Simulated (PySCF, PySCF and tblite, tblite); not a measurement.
# C₅H₈O: conformers and averaged spectra, part 2 of 3

PySCF and tblite. Atoms count from 0.

### 7 Shieldings, conformer 3: wB97X-D/pcSseg-1 in chloroform

Job settings and geometry (Å):

```
{"job": {"xc": "wB97X-D", "basis": "pcSseg-1", "solvent": "chloroform", "kind": "nmr", "pop": false}, "charge": 0, "multiplicity": 1}
C      1.855677     0.585184     0.006399
C      1.419147    -0.647070     0.228740
C      0.185326    -1.024356     0.954130
O      0.018335    -2.165131     1.324662
C     -0.859045     0.047671     1.181930
C     -1.553327     0.405955    -0.133468
H      1.326651     1.463054     0.337332
H      2.781569     0.765019    -0.515048
H      2.002813    -1.499600    -0.095383
H     -0.395117     0.934296     1.615161
H     -1.594471    -0.342481     1.887376
H     -0.841895     0.799260    -0.855559
H     -2.023745    -0.476527    -0.560722
H     -2.322596     1.154253     0.042605
```

Output:

```text
coarse grid: 11480 points
cycle   1  E = -270.2494029901  dE =  9.055e-01  |g| = 8.066e-01  |ddm| = 3.220e+00
cycle   2  E = -270.1291936857  dE =  1.202e-01  |g| = 1.196e+00  |ddm| = 1.583e+00
cycle   3  E = -270.3785613674  dE = -2.494e-01  |g| = 5.874e-02  |ddm| = 1.001e+00
cycle   4  E = -270.3793947538  dE = -8.334e-04  |g| = 3.216e-02  |ddm| = 6.733e-02
cycle   5  E = -270.3796546161  dE = -2.599e-04  |g| = 6.453e-03  |ddm| = 3.412e-02
cycle   6  E = -270.3796691794  dE = -1.456e-05  |g| = 2.234e-03  |ddm| = 1.208e-02
cycle   7  E = -270.3796712798  dE = -2.100e-06  |g| = 1.006e-03  |ddm| = 4.804e-03
final grid: 110224 points
cycle   8  E = -270.4290636985  dE = -1.513e-04  |g| = 3.277e-03  |ddm| = 3.909e-02
cycle   9  E = -270.4290664045  dE = -2.706e-06  |g| = 2.019e-03  |ddm| = 7.224e-03
cycle  10  E = -270.4290673092  dE = -9.047e-07  |g| = 5.612e-04  |ddm| = 2.158e-03
cycle  11  E = -270.4290674131  dE = -1.039e-07  |g| = 2.196e-04  |ddm| = 9.748e-04
cycle  12  E = -270.4290674247  dE = -1.162e-08  |g| = 4.301e-05  |ddm| = 2.804e-04
cycle  13  E = -270.4290674260  dE = -1.271e-09  |g| = 2.940e-05  |ddm| = 1.342e-04
cycle  14  E = -270.4290674262  dE = -2.235e-10  |g| = 1.096e-05  |ddm| = 4.830e-05
converged SCF energy = -270.4290674262

GIAO shielding tensors (ppm)
atom      isotropic    diamagn.    paramagn.     s11        s22        s33       span
  0 C       45.449     257.450    -212.002    -81.593     47.264    170.675    252.267
  1 C       43.166     257.245    -214.079    -64.248     58.178    135.568    199.815
  2 C      -26.793     249.807    -276.601   -112.566    -66.784     98.970    211.536
  3 O     -304.639     401.608    -706.248   -872.458   -366.109    324.649   1197.107
  4 C      150.021     251.812    -101.791    128.708    145.784    175.572     46.864
  5 C      171.034     248.801     -77.767    159.169    168.793    185.142     25.973
  6 H       25.193      32.711      -7.518     21.801     24.940     28.837      7.036
  7 H       25.091      28.867      -3.776     22.625     25.048     27.599      4.974
  8 H       25.563      31.051      -5.487     23.761     24.319     28.610      4.849
  9 H       28.652      31.762      -3.110     25.746     28.143     32.067      6.321
 10 H       29.602      30.337      -0.735     26.200     28.141     34.465      8.265
 11 H       30.452      32.294      -1.842     25.948     30.296     35.111      9.163
 12 H       30.646      30.735      -0.089     26.634     28.731     36.573      9.939
 13 H       30.381      29.469       0.912     26.592     27.404     37.147     10.555
```

Wall time 15 s (1 thread of Arm Neoverse V1, shared host); peak memory 0.84 GiB.

In short: HOMO -9.29 eV, LUMO 0.19 eV; dipole 4.17 D.

### 8 Single-point energy, conformer 3: B3LYP/def2-TZVP in chloroform

Changed since step 7:

```diff
@@ -1,2 +1,2 @@
-{"job": {"xc": "wB97X-D", "basis": "pcSseg-1", "solvent": "chloroform", "kind": "nmr", "pop": false}, "charge": 0, "multiplicity": 1}
+{"job": {"xc": "B3LYP", "basis": "def2-TZVP", "solvent": "chloroform", "kind": "sp"}, "charge": 0, "multiplicity": 1}
 C      1.855677     0.585184     0.006399
```

Output:

```text
coarse grid: 11480 points
cycle   1  E = -270.5245433230  dE =  6.715e-01  |g| = 8.592e-01  |ddm| = 2.754e+00
cycle   2  E = -270.1229722421  dE =  4.016e-01  |g| = 1.677e+00  |ddm| = 4.962e+00
cycle   3  E = -270.6568406718  dE = -5.339e-01  |g| = 2.283e-01  |ddm| = 4.305e+00
cycle   4  E = -270.6683704474  dE = -1.153e-02  |g| = 6.290e-02  |ddm| = 1.893e-01
cycle   5  E = -270.6692583264  dE = -8.879e-04  |g| = 1.352e-02  |ddm| = 5.233e-02
cycle   6  E = -270.6692966208  dE = -3.829e-05  |g| = 5.110e-03  |ddm| = 1.550e-02
cycle   7  E = -270.6693022961  dE = -5.675e-06  |g| = 1.747e-03  |ddm| = 6.902e-03
final grid: 110224 points
cycle   8  E = -270.6634982658  dE = -5.977e-05  |g| = 8.000e-03  |ddm| = 7.447e-02
cycle   9  E = -270.6634742782  dE =  2.399e-05  |g| = 1.347e-02  |ddm| = 1.327e-02
cycle  10  E = -270.6635115372  dE = -3.726e-05  |g| = 2.576e-03  |ddm| = 1.076e-02
cycle  11  E = -270.6635127187  dE = -1.181e-06  |g| = 3.247e-04  |ddm| = 2.900e-03
cycle  12  E = -270.6635127376  dE = -1.892e-08  |g| = 1.492e-04  |ddm| = 3.507e-04
cycle  13  E = -270.6635127424  dE = -4.800e-09  |g| = 5.582e-05  |ddm| = 1.193e-04
cycle  14  E = -270.6635127431  dE = -7.634e-10  |g| = 1.080e-05  |ddm| = 5.953e-05
converged SCF energy = -270.6635127431
```

Wall time 13 s (1 thread of Arm Neoverse V1, shared host); peak memory 0.81 GiB.

This run: HOMO -7.09 eV, LUMO -1.83 eV; dipole 4.18 D.

### 9 Couplings, conformer 1: B3LYP/6-31G*+pcJ-1

Job settings and geometry (Å):

```
{"job": {"xc": "B3LYP", "basis": {"default": "6-31G*", "H": "pcJ-1"}, "nuclei": ["H", "F", "P", "Si", "B"], "kind": "j"}, "charge": 0, "multiplicity": 1}
C      2.733005     0.066544    -0.071709
C      1.530670    -0.493137    -0.099948
C      0.295612     0.327114    -0.069351
O      0.313488     1.534684    -0.019392
C     -0.983747    -0.482977    -0.106056
C     -2.227321     0.393315    -0.071378
H      2.824585     1.139977    -0.025591
H      3.643861    -0.507238    -0.093032
H      1.402602    -1.565470    -0.145825
H     -0.970895    -1.168348     0.746174
H     -0.967637    -1.093524    -1.013329
H     -3.127756    -0.215145    -0.101400
H     -2.236642     0.992858     0.835280
H     -2.230504     1.070873    -0.921387
```

Output:

```text
coarse grid: 11480 points
cycle   1  E = -270.4485736592  dE =  7.144e-01  |g| = 8.550e-01  |ddm| = 3.252e+00
cycle   2  E = -269.9150180417  dE =  5.336e-01  |g| = 1.809e+00  |ddm| = 2.833e+00
cycle   3  E = -270.5938183722  dE = -6.788e-01  |g| = 2.260e-01  |ddm| = 2.268e+00
cycle   4  E = -270.6059571814  dE = -1.214e-02  |g| = 6.494e-02  |ddm| = 2.593e-01
cycle   5  E = -270.6069292207  dE = -9.720e-04  |g| = 1.450e-02  |ddm| = 5.930e-02
cycle   6  E = -270.6069743723  dE = -4.515e-05  |g| = 5.892e-03  |ddm| = 1.569e-02
cycle   7  E = -270.6069822173  dE = -7.845e-06  |g| = 2.223e-03  |ddm| = 6.103e-03
final grid: 110224 points
cycle   8  E = -270.5584514166  dE = -2.593e-05  |g| = 8.639e-03  |ddm| = 2.282e-02
cycle   9  E = -270.5584185586  dE =  3.286e-05  |g| = 1.478e-02  |ddm| = 1.935e-02
cycle  10  E = -270.5584687339  dE = -5.018e-05  |g| = 2.477e-03  |ddm| = 1.397e-02
cycle  11  E = -270.5584700045  dE = -1.271e-06  |g| = 3.437e-04  |ddm| = 2.225e-03
cycle  12  E = -270.5584700238  dE = -1.926e-08  |g| = 2.005e-04  |ddm| = 4.359e-04
cycle  13  E = -270.5584700336  dE = -9.796e-09  |g| = 3.851e-05  |ddm| = 1.882e-04
cycle  14  E = -270.5584700339  dE = -3.749e-10  |g| = 6.536e-06  |ddm| = 4.096e-05
converged SCF energy = -270.5584700339

Indirect spin-spin couplings (Hz)
  i      j    bonds     total        FC       PSO       DSO        SD
  6 H    7 H    2      0.493     1.314     2.774    -3.595         -
  6 H    8 H    3     16.612    18.266     1.630    -3.284         -
  6 H    9 H    5     -0.527    -0.158     0.722    -1.091         -
  6 H   10 H    5     -0.526    -0.156     0.723    -1.093         -
  6 H   11 H    6     -0.206     0.098     0.654    -0.958         -
  6 H   12 H    6     -0.242    -0.054     0.363    -0.552         -
  6 H   13 H    6     -0.241    -0.052     0.364    -0.552         -
  7 H    8 H    3     10.998    11.542     0.244    -0.788         -
  7 H    9 H    5     -0.498    -0.212     0.571    -0.857         -
  7 H   10 H    5     -0.498    -0.212     0.572    -0.858         -
  7 H   12 H    6     -0.359    -0.059     0.589    -0.889         -
  7 H   13 H    6     -0.357    -0.057     0.590    -0.890         -
  8 H    9 H    4      0.707     0.249    -0.709     1.167         -
  8 H   10 H    4      0.709     0.252    -0.707     1.164         -
  8 H   11 H    5     -0.194    -0.020     0.587    -0.761         -
  8 H   12 H    5     -0.276     0.002     0.706    -0.984         -
  8 H   13 H    5     -0.277     0.001     0.708    -0.986         -
  9 H   10 H    2    -19.855   -19.680     1.886    -2.060         -
  9 H   11 H    3      3.562     3.692     0.403    -0.533         -
  9 H   12 H    3      3.649     3.750     0.364    -0.465         -
  9 H   13 H    3     13.720    14.620     1.942    -2.842         -
 10 H   11 H    3      3.620     3.748     0.398    -0.526         -
 10 H   12 H    3     13.708    14.608     1.942    -2.842         -
 10 H   13 H    3      3.600     3.703     0.369    -0.472         -
 11 H   12 H    2    -13.465   -12.924     2.204    -2.746         -
 11 H   13 H    2    -13.460   -12.918     2.204    -2.746         -
 12 H   13 H    2    -14.772   -14.334     2.041    -2.478         -
```

It took 13 s on 1 thread of Arm Neoverse V1, shared host; peak memory 0.77 GiB.

This run: HOMO -6.77 eV, LUMO -1.45 eV; dipole 2.56 D.

### 10 Couplings, conformer 2: B3LYP/6-31G*+pcJ-1

Job settings and geometry (Å):

```
{"job": {"xc": "B3LYP", "basis": {"default": "6-31G*", "H": "pcJ-1"}, "nuclei": ["H", "F", "P", "Si", "B"], "kind": "j"}, "charge": 0, "multiplicity": 1}
C      2.347759     0.007219    -0.307323
C      1.494811     0.943312     0.085479
C      0.021365     0.810039     0.168181
O     -0.657026     1.741023     0.539069
C     -0.576883    -0.524073    -0.227961
C     -2.093733    -0.524695    -0.093414
H      2.035203    -0.976564    -0.614894
H      3.408647     0.193989    -0.336748
H      1.853587     1.919843     0.385620
H     -0.138902    -1.297663     0.407218
H     -0.287300    -0.735794    -1.260025
H     -2.379009    -0.317657     0.934902
H     -2.525938     0.248872    -0.723088
H     -2.503259    -1.488324    -0.386092
```

Output:

```text
coarse grid: 11480 points
cycle   1  E = -270.4483661698  dE =  7.125e-01  |g| = 8.518e-01  |ddm| = 3.257e+00
cycle   2  E = -269.9304127918  dE =  5.180e-01  |g| = 1.779e+00  |ddm| = 2.758e+00
cycle   3  E = -270.5924177287  dE = -6.620e-01  |g| = 2.324e-01  |ddm| = 2.224e+00
cycle   4  E = -270.6053183577  dE = -1.290e-02  |g| = 6.885e-02  |ddm| = 2.667e-01
cycle   5  E = -270.6063305309  dE = -1.012e-03  |g| = 2.404e-02  |ddm| = 7.040e-02
cycle   6  E = -270.6064638637  dE = -1.333e-04  |g| = 8.225e-03  |ddm| = 2.670e-02
cycle   7  E = -270.6064813036  dE = -1.744e-05  |g| = 2.085e-03  |ddm| = 8.143e-03
cycle   8  E = -270.6064822437  dE = -9.400e-07  |g| = 5.348e-04  |ddm| = 2.320e-03
final grid: 110224 points
cycle   9  E = -270.5576255577  dE = -3.699e-05  |g| = 7.126e-03  |ddm| = 2.849e-02
cycle  10  E = -270.5576117781  dE =  1.378e-05  |g| = 1.068e-02  |ddm| = 1.414e-02
cycle  11  E = -270.5576369405  dE = -2.516e-05  |g| = 2.908e-03  |ddm| = 1.033e-02
cycle  12  E = -270.5576386485  dE = -1.708e-06  |g| = 1.865e-04  |ddm| = 2.558e-03
cycle  13  E = -270.5576386549  dE = -6.451e-09  |g| = 9.516e-05  |ddm| = 2.686e-04
cycle  14  E = -270.5576386572  dE = -2.280e-09  |g| = 2.251e-05  |ddm| = 1.106e-04
cycle  15  E = -270.5576386573  dE = -8.629e-11  |g| = 1.215e-05  |ddm| = 2.613e-05
converged SCF energy = -270.5576386573

Indirect spin-spin couplings (Hz)
  i      j    bonds     total        FC       PSO       DSO        SD
  6 H    7 H    2     -1.109    -0.375     2.739    -3.473         -
  6 H    8 H    3     18.299    19.911     1.649    -3.262         -
  6 H    9 H    5      0.508    -0.143    -1.357     2.008         -
  6 H   10 H    5      0.513    -0.140    -1.361     2.014         -
  6 H   11 H    6     -0.193    -0.006     0.478    -0.664         -
  6 H   12 H    6     -0.191    -0.004     0.478    -0.665         -
  7 H    8 H    3     12.921    13.407     0.170    -0.656         -
  7 H    9 H    5     -0.243     0.103     0.628    -0.974         -
  7 H   10 H    5     -0.236     0.110     0.629    -0.975         -
  7 H   11 H    6     -0.346    -0.019     0.663    -0.989         -
  7 H   12 H    6     -0.345    -0.017     0.664    -0.991         -
  7 H   13 H    6     -0.240     0.047     0.638    -0.925         -
  8 H    9 H    4     -0.792    -0.262     1.025    -1.554         -
  8 H   10 H    4     -0.801    -0.270     1.028    -1.558         -
  8 H   11 H    5     -0.264     0.057     0.701    -1.022         -
  8 H   12 H    5     -0.262     0.061     0.703    -1.025         -
  8 H   13 H    5      0.361     0.766     0.920    -1.325         -
  9 H   10 H    2    -18.797   -18.620     1.830    -2.006         -
  9 H   11 H    3      3.843     3.925     0.330    -0.411         -
  9 H   12 H    3     14.043    14.929     1.926    -2.813         -
  9 H   13 H    3      3.645     3.759     0.373    -0.487         -
 10 H   11 H    3     14.027    14.914     1.926    -2.813         -
 10 H   12 H    3      3.757     3.842     0.337    -0.422         -
 10 H   13 H    3      3.746     3.855     0.364    -0.474         -
 11 H   12 H    2    -14.742   -14.308     2.025    -2.459         -
 11 H   13 H    2    -13.376   -12.837     2.191    -2.731         -
 12 H   13 H    2    -13.367   -12.827     2.191    -2.732         -
```

Wall time 14 s (1 thread of Arm Neoverse V1, shared host); peak memory 0.77 GiB.

Key values: HOMO -6.80 eV, LUMO -1.55 eV; dipole 2.97 D.

### 11 Couplings, conformer 3: B3LYP/6-31G*+pcJ-1

Job settings and geometry (Å):

```
{"job": {"xc": "B3LYP", "basis": {"default": "6-31G*", "H": "pcJ-1"}, "nuclei": ["H", "F", "P", "Si", "B"], "kind": "j"}, "charge": 0, "multiplicity": 1}
C      1.855677     0.585184     0.006399
C      1.419147    -0.647070     0.228740
C      0.185326    -1.024356     0.954130
O      0.018335    -2.165131     1.324662
C     -0.859045     0.047671     1.181930
C     -1.553327     0.405955    -0.133468
H      1.326651     1.463054     0.337332
H      2.781569     0.765019    -0.515048
H      2.002813    -1.499600    -0.095383
H     -0.395117     0.934296     1.615161
H     -1.594471    -0.342481     1.887376
H     -0.841895     0.799260    -0.855559
H     -2.023745    -0.476527    -0.560722
H     -2.322596     1.154253     0.042605
```

Output:

```text
coarse grid: 11480 points
cycle   1  E = -270.4474931709  dE =  7.078e-01  |g| = 8.481e-01  |ddm| = 3.233e+00
cycle   2  E = -269.9415365366  dE =  5.060e-01  |g| = 1.764e+00  |ddm| = 2.635e+00
cycle   3  E = -270.5881175342  dE = -6.466e-01  |g| = 2.410e-01  |ddm| = 2.117e+00
cycle   4  E = -270.6020432217  dE = -1.393e-02  |g| = 7.145e-02  |ddm| = 2.762e-01
cycle   5  E = -270.6031639021  dE = -1.121e-03  |g| = 2.300e-02  |ddm| = 7.171e-02
cycle   6  E = -270.6032837262  dE = -1.198e-04  |g| = 8.449e-03  |ddm| = 2.597e-02
cycle   7  E = -270.6033017849  dE = -1.806e-05  |g| = 2.357e-03  |ddm| = 8.332e-03
cycle   8  E = -270.6033030314  dE = -1.247e-06  |g| = 5.491e-04  |ddm| = 2.474e-03
final grid: 110224 points
cycle   9  E = -270.5547236774  dE = -3.382e-05  |g| = 7.099e-03  |ddm| = 2.004e-02
cycle  10  E = -270.5547055287  dE =  1.815e-05  |g| = 1.157e-02  |ddm| = 1.463e-02
cycle  11  E = -270.5547349302  dE = -2.940e-05  |g| = 2.823e-03  |ddm| = 1.083e-02
cycle  12  E = -270.5547365345  dE = -1.604e-06  |g| = 2.049e-04  |ddm| = 2.419e-03
cycle  13  E = -270.5547365431  dE = -8.632e-09  |g| = 9.029e-05  |ddm| = 2.863e-04
cycle  14  E = -270.5547365451  dE = -1.991e-09  |g| = 2.252e-05  |ddm| = 1.023e-04
cycle  15  E = -270.5547365452  dE = -9.618e-11  |g| = 1.135e-05  |ddm| = 2.791e-05
converged SCF energy = -270.5547365452

Indirect spin-spin couplings (Hz)
  i      j    bonds     total        FC       PSO       DSO        SD
  6 H    7 H    2     -1.062    -0.351     2.695    -3.407         -
  6 H    8 H    3     18.375    19.973     1.627    -3.225         -
  6 H    9 H    5      0.545    -0.345    -2.002     2.893         -
  6 H   10 H    5     -0.391    -0.108     0.721    -1.004         -
  6 H   11 H    6      0.620     0.027    -1.290     1.883         -
  6 H   12 H    6     -0.256     0.009     0.590    -0.855         -
  7 H    8 H    3     12.984    13.459     0.151    -0.626         -
  7 H   10 H    5     -0.585    -0.066     1.049    -1.568         -
  7 H   12 H    6     -0.333     0.006     0.693    -1.032         -
  7 H   13 H    6     -0.387    -0.061     0.720    -1.046         -
  8 H    9 H    4     -0.793    -0.204     1.125    -1.714         -
  8 H   10 H    4      0.687     1.279     1.252    -1.843         -
  8 H   11 H    5     -0.150     0.073     0.407    -0.630         -
  8 H   12 H    5     -0.181     0.028     0.473    -0.682         -
  8 H   13 H    5     -0.169     0.280     1.006    -1.456         -
  9 H   10 H    2    -12.330   -12.037     1.851    -2.144         -
  9 H   11 H    3      4.123     4.178     0.333    -0.388         -
  9 H   12 H    3     16.026    16.906     1.919    -2.798         -
  9 H   13 H    3      5.311     5.401     0.360    -0.451         -
 10 H   11 H    3     15.221    16.094     1.909    -2.781         -
 10 H   12 H    3      4.392     4.454     0.336    -0.398         -
 10 H   13 H    3      4.069     4.174     0.345    -0.450         -
 11 H   12 H    2    -13.765   -13.288     2.020    -2.497         -
 11 H   13 H    2    -13.768   -13.254     2.133    -2.647         -
 12 H   13 H    2    -14.318   -13.780     2.155    -2.693         -
```

Wall time 14 s (1 thread of Arm Neoverse V1, shared host); peak memory 0.78 GiB.

This run: HOMO -6.69 eV, LUMO -1.54 eV; dipole 3.05 D.

(Part 2 of 3 ends here.)
